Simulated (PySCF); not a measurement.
Gas-phase reaction: 2 CF4 + H ⇌ C2HF3 + 5 F

Energies from PySCF (xtb for GFN2), thermal terms from the rigid-rotor harmonic-oscillator model, ideal gas at 1 bar. † marks an energy on the PBE0/def2-TZVP geometry and frequencies; other levels use their own. CCSD(T) freezes the core. Open shells (unrestricted): H (multiplicity 2), F (multiplicity 2, electronic degeneracy 6); the rest are closed-shell singlets. GFN2 has no spin-polarisation term. Spin-orbit splitting is ignored; it lowers the true energy and changes the entropy of F. CCSD(T) isn't extrapolated to the basis-set limit; its ΔH°(298 K) is 1496.7 kJ in def2-SVP and 1510.3 kJ in def2-TZVPP. The harmonic model lacks anharmonicity and excited electronic states, which grow with temperature; levels with a mode under 35 cm⁻¹ are left out.

ΔH° and ΔS° at 298 K: BLYP/def2-TZVP† 1526 kJ, 457 J/K; CCSD(T)/def2-SVP† 1497 kJ, 457 J/K; GFN2-xTB 1346 kJ, 453 J/K.

Q: With the heat capacities included, give log10 K (1 bar) at 600, 1000, 1200, 1400, 2500 K from BLYP/def2-TZVP†, CCSD(T)/def2-SVP†, GFN2-xTB.

A: 
```
T (K)  BLYP/def2-TZVP†  CCSD(T)/def2-SVP†  GFN2-xTB
-----  ---------------  -----------------  --------
600             -108.8             -106.2     -93.3
1000             -55.5              -53.9     -46.4
1200             -42.1              -40.9     -34.6
1400             -32.6              -31.5     -26.2
2500              -7.5               -6.9      -4.1
```
